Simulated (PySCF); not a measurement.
C$_{2}$H$_{6}$O, charge -1, doublet, at the geometry of the source list (a state made from the parent by changing its charge; the spin is typed, not shown lowest) (in this run its highest filled SCF level lies above zero, so its values depend strongly on the basis, on diffuse functions most of all); TPSS/6-31G run with PySCF.

This input is right and runs as meant.

The PySCF input:
```python
from pyscf import gto, scf, dft

mol = gto.Mole()
mol.atom = '''
    C     1.166600    0.054100   -0.083700
    O    -0.037700    0.254100   -0.777000
    C    -1.170000   -0.027900    0.002500
    H     1.273200   -0.990200    0.237300
    H     1.229000    0.700700    0.801200
    H     1.970300    0.305700   -0.772500
    H    -1.177100   -1.074300    0.333300
    H    -2.038200    0.157600   -0.628500
    H    -1.216100    0.620200    0.887300
'''
mol.basis = '6-31g'
mol.charge = -1
mol.spin = 1
mol.verbose = 4
mol.build()

mf = dft.UKS(mol)
mf.xc = 'tpss'
mf.kernel()
```

It converges to -154.82765 Eh.

Edit:
```diff
 mf = dft.UKS(mol)
-mf.xc = 'tpss'
+mf.xc = 'tpss,'
 mf.kernel()
```

Task: What does the program do after this edit?

Result: A comma was put behind the name, which keeps the exchange part alone. The run ends without an error, but with the wrong result: -153.95969 Eh against -154.82765 Eh for the correct input (544.7 kcal/mol). Signs: functional in use tpss, in place of tpss.

Edit:
```diff
 mf = dft.UKS(mol)
-mf.xc = 'tpss'
+mf.xc = 'tpss,lyp'
 mf.kernel()
```

Task: Predict the outcome of the edited job.

Result: The correlation part of another functional was typed. The run ends without an error, but with the wrong result: -154.83551 Eh against -154.82765 Eh for the correct input (-4.93 kcal/mol). Signs: functional in use tpss,lyp in place of tpss.
